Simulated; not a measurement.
Input file:

```yaml
crystal:
  periodic: [false, false, false]
  atoms:
    - {symbol: O, position_ang: [0.000000, 0.000000, 0.000000]}
    - {symbol: Na, position_ang: [0.000000, 0.000000, 2.227000]}
basis:
  gaussian: {orbitals: cc-pVDZ}
total_charge: 1
correlation: {method: fci, electrons: outside_noble_gas}
```

```sh
$ dft run in.yaml --threads 1 --pin off --events-out ev --progress --plain --max-ram 2393MiB
```

Log:

```
534 factors; integrals over basis functions are off by at most 1.6e-7 eV
mean field evaluation 1: about -6429.9448 eV, gradient 2.6e1 eV
mean field evaluation 2: about -6429.9494 eV, gradient 2.6e1 eV
mean field evaluation 4: about -6431.2586 eV, gradient 2.9e-1 eV
mean field evaluation 8: about -6431.2586 eV, gradient 4.9e-4 eV
mean field evaluation 16: about -6431.2586 eV, gradient 1.0e-4 eV
mean field evaluation 32: about -6430.6853 eV, gradient 5.3e-1 eV
mean field evaluation 64: about -6430.6320 eV, gradient 2.1e-6 eV
mean field -6431.25864017 eV, -236.3443957625 hartree, gradient 9.7e-7 eV, S^2 0.000000; 9 other end points of the search recorded, 0 dependent functions left out; unrestricted orbitals would lower it
determinant -6431.25864017 eV, -236.3443957625 hartree, with singles and doubles -6435.43388068 eV, -236.4978330212 hartree
determinant -6430.63198352 eV, -236.3213665554 hartree, with singles and doubles -6434.95991929 eV, -236.4804152613 hartree
determinant -6431.25864017 eV, -236.3443957625 hartree, with singles and doubles -6435.44587410 eV, -236.4982737712 hartree
determinant -6430.63198352 eV, -236.3213665554 hartree, with singles and doubles -6434.97547819 eV, -236.4809870404 hartree
unrestricted determinant -6433.69027156 eV, -236.4337565679 hartree, S^2 1.0052
6 core orbitals not correlated: weight in the atoms' cores, before any rotation towards them, 0.998 or more for the frozen orbitals, at most 0.002 for the correlated occupied ones
reference -6431.25864017 eV, -236.3443957625 hartree; 3, 3 occupied and 23, 23 virtual orbitals, 534 factors
state -6435.82062881 eV, -236.5120457528 hartree
Total energy: -6435.82062881 eV, -236.5120457528 hartree
```

Ran on 1 thread of Arm Neoverse V1, shared host: 12 s wall, 0.24 GiB peak host memory.
